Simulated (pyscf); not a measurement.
•O–PH–OH (SMILES [O]PO) + H₂ (SMILES [H][H]) -> HO–PH–OH (SMILES OPO) + H• (SMILES [H]), a hydrogen abstraction (doublet surface; H–H broken, H–O formed). PySCF, gas phase, ωB97X-D3(BJ)/def2-SVP geometries. Energies in kJ/mol from the separated reactants.

Small-basis levels: PySCF, no dispersion term, spherical d functions. AM1 to PM7: differences of heats of formation from MOPAC, which are fitted to 298 K values and so differ in kind from electronic energies by zero-point and thermal terms. GFN2-xTB: tblite. Open shells are spin-unrestricted. 

```tsv
level	barrier	reaction energy
HF/STO-3G	43.8	+8.6
HF/3-21G	34.6	-41.0
HF/6-31G*	142.9	+49.8
BP86/6-31G*	(withheld)	+128.8
PBE/6-31G*	98.5	+113.0
B3LYP/3-21G	33.0	+53.5
B3LYP/6-31G*	114.5	+116.3
M06-2X/6-31G*	116.2	+83.8
PBE/def2-SVP	75.4	+88.3
GFN2-xTB	27.9	-8.1
AM1	94.1	+42.2
PM6	(withheld)	+208.7
ωB97M-D3(BJ)/def2-TZVP	(withheld)	+96.5
```

Task: What belongs in the gaps?

Result: 
- BP86/6-31G*, barrier: 102.6
- PM6, barrier: 139.5
- ωB97M-D3(BJ)/def2-TZVP, barrier: 127.8

Against the last row the barrier runs from -99.9 (GFN2-xTB) to +15.1 kJ/mol (HF/6-31G*). At BP86/6-31G*, PBE/6-31G*, B3LYP/3-21G, B3LYP/6-31G*, PBE/def2-SVP, PM6 this geometry lies under one side, so the entry may be no barrier of that level: it is a single point on another level's saddle. ωB97M-D3(BJ)/def2-TZVP has limits of its own. This is the saddle that the search found; another between the same sides may lie lower. The angle at the transferred H is 173°.
